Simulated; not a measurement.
PBE against CCSD(T) for AlH. Each level is taken at its own relaxed geometries (where no basis is named, def2-TZVP; correlated levels with the program's default frozen cores; DFT functionals carry a dispersion term only where D3 is named; B3LYP without a tag has the VWN-RPA local term).

The structure compared is the lowest at CCSD(T) among those that both levels reach and that pass the checks made (modes over 15 cm⁻¹, clear bonding, no singlet with degenerate open orbitals and, where defined, T1 under 0.022 for singlets or 0.03 for open shells and <S²> within 0.1 of the pure value). Its geometry at PBE:

```xyz
2

Al     0.8399    -0.0096    -0.0069
H     -0.8399     0.0096     0.0069
```
Charge 0, spin multiplicity 1.

```tsv
quantity	BLYP/6-31G*	B3LYP/6-31G*	PBE	r2SCANh	PBE0	CAM-B3LYP	CCSD(T)
triplet above singlet (kcal/mol)	43.4	43.1	39.2	34.5	38.5	43.5	(withheld)
mean Al–H bond of the singlet (Å)	1.688	1.673	1.680	1.659	1.665	1.654	(withheld)
highest mode of the singlet (cm⁻¹)	1585	1645	1589	1659	1649	1674	(withheld)
```

Problem. Estimate the withheld CCSD(T) values from the levels shown.

Solution. 
- triplet above singlet (kcal/mol), CCSD(T): 42.9
- mean Al–H bond of the singlet (Å), CCSD(T): 1.648
- highest mode of the singlet (cm⁻¹), CCSD(T): 1703

PBE − CCSD(T): triplet above singlet (kcal/mol) -3.7; mean Al–H bond of the singlet (Å) +0.031; highest mode of the singlet (cm⁻¹) -114.

Energy differences are electronic, without zero-point terms. Open shells are unrestricted. Singlets are restricted at CCSD(T). Singlets are unrestricted at BLYP/6-31G*, B3LYP/6-31G*, PBE, r2SCANh, PBE0, CAM-B3LYP. CCSD(T) started from a stationary point reached with r2SCANh/def2-TZVP. Multiplicity 5 is left out (unconverged or unlike at the two levels, or too high above the lowest end found). The multiplicity alone is fixed; the levels may sit in different spatial states. 

CCSD(T) is a level with limits of its own, so these are differences from it and not errors. Differences are taken before rounding.
Like structures have the same bonds, angles within 12° and torsions within 30°; open shells and d-metal species must also agree within 0.045 Å and 12 % in the top mode, and such a diatomic may not be both longer by over 0.015 Å and stiffer by over 3 % at one level, to screen out the grossest mismatches of electronic state.
CCSD(T): The log notes that the restricted HF determinant, a minimum among restricted ones, is lowered by spin polarisation, as is common in HF with low-lying triplets, stretched bonds or diradicals.
Bonds are judged by distance (1.2 times the sum of covalent radii, 1.32 for bridging hydrogen, 1.5 where pieces are held stiffly; atoms across a flat four-ring of two O, N, S or halogen bridges, and doubly bridged s-block atoms, are not joined).
